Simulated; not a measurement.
Frontier orbitals of C₃H₄ClNO, SMILES `ClC1=NCCO1`.

```xyz
10

Cl    0.213    3.061   -0.063
C     0.000    1.375   -0.063
N    -1.043    0.776   -0.427
C    -0.756   -0.645   -0.247
C     0.690   -0.694    0.285
O     1.073    0.694    0.373
H    -0.869   -1.167   -1.200
H    -1.475   -1.078    0.452
H     1.388   -1.191   -0.389
H     0.778   -1.130    1.281
```

Charge 0, multiplicity 1. All single points use the PBE0-D4/def2-TZVP geometry. Basis def2-TZVPP, the Gaussian-basis code of the program.

```
             functional  HOMO (eV)  LUMO (eV)  gap (eV)
                    PBE      -6.18      -0.79      5.39
                   PBE0      -7.51       0.27      7.78
                  B3LYP      -7.29       0.01      7.30
                r2SCANh      -6.93      -0.18      6.75
HSE06 (plane-wave form)      -7.10      -0.12      6.98
                ωB97X-V      -9.87       2.58     12.45
                ωB97M-V      -9.76       2.48     12.24
```

A quarter of exact exchange (PBE0) shifts PBE's HOMO by −1.33 eV and its LUMO by +1.05 eV; full exchange at long range (ωB97M-V) shifts them by −3.59 and +3.27 eV. The gap opens from 5.39 to 12.25 eV, since occupied levels lose self-interaction and empty ones feel all the electrons. A positive LUMO is unbound and depends on the basis.

B3LYP here is the variant with VWN-RPA as its local correlation; programs differ in this.

Wall times of runs on this molecule (10 atoms): PBE0-D4/def2-TZVPP single point, 3.7 s; wB97X-V/def2-TZVPP single point, 9.5 s; B97M-V/def2-TZVPP single point, 10 s; wB97M-V/def2-TZVPP single point, 12 s; PBE0-D4/def2-TZVP relaxation, 26 s; PBE0-D4/def2-TZVP vibrational analysis, 2.5 min. They ran on 4 threads of Arm Neoverse V2. The hosts were shared with other jobs. The program was a development build.
